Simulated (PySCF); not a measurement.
Consider `c1ccncc1` (C5H5N). Non-hydrogen atoms are numbered in `[cH:1]1[cH:2][cH:3][n:4][cH:5][cH:6]1`. These are map numbers, not IUPAC locants.

Level of theory: PBE0-D3(BJ)/def2-TZVP single points in PySCF, grid level 2; every species was optimised with PBE0-D3(BJ)/def2-SVP. Thermal corrections: GFN2-xTB frequencies, unscaled, ideal gas at 298.15 K and 1 bar, quasi-RRHO entropy. These were taken at the GFN2-xTB minima.

Problem. Rank these bonds by dissociation enthalpy, weakest first.
A. C3–H
B. C1–H

Solution. A (434 kJ/mol), B (453 kJ/mol).

Not ranked, since the method can't order them against a listed neighbour: C2–H (459 kJ/mol).

Problem. For C2–H, what are ΔE (electronic) and ΔG(298 K) of the homolysis?

Solution. ΔE = 487 and ΔG = 422 kJ/mol, beside ΔH = 459 kJ/mol. The radicals are `[c]1cccnc1` and H•.

Note: the order of C1–H and C2–H is undecided: the gaps lie inside the method's error (some 10 kJ/mol, one structure a species).

The PySCF run behind this (11 atoms in its input) needed 2.6 min on one thread of Arm Neoverse V2, with a peak memory of 0.63 GiB. The host was shared, so the time is rough.
